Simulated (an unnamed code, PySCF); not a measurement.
Gas-phase reaction in SMILES: O (H2O) -> [OH] (HO) + H atom (the H-O bond at the site shown breaks; other sites are not compared here)
Structures are relaxed separately at B3LYP-D3(BJ)/def2-TZVP in the unnamed code.

Property: bond dissociation energy (enthalpy at 298 K, with B3LYP-D3(BJ) rigid-rotor harmonic-oscillator terms from PySCF), in kcal/mol. Correlated levels leave the core frozen unless marked. Open shells are spin-unrestricted. Spin-orbit coupling is left out. No relativistic terms. Basis-set limits of correlation are two-point, X^-3; Hartree-Fock from the larger set (for Q and 5 zeta extrapolated as (X+1)exp(-9√X)).

From measured enthalpies of formation at 298 K: 119.3 kcal/mol (O (H2O) -57.8, ATcT 1.112; [OH] (HO) 9.4, G2/97 table; H atom 52.1, ATcT 1.112). It holds spin-orbit effects, which the calculations lack, and core correlation, which the frozen-core levels lack. This is an older compilation, not checked against later work.

```csv
level,program,bond dissociation energy (kcal/mol),error against measurement
B2PLYP-D4/def2-TZVPD,unnamed code + dftd4,115.3,-4.0
RI-MP2/def2-TZVPP,unnamed code,119.4,0.1
SCS-MP2/cc-pV5Z,unnamed code,121.1,1.8
CCSD/def2-TZVPP,unnamed code,114.3,-5.0
CCSD/cc-pVQZ,unnamed code,115.7,-3.6
CCSD(T)/def2-TZVPP,unnamed code,115.9,-3.4
"CCSD(T)/CBS(cc-pVQZ,cc-pV5Z)",unnamed code,118.9,-0.4
```
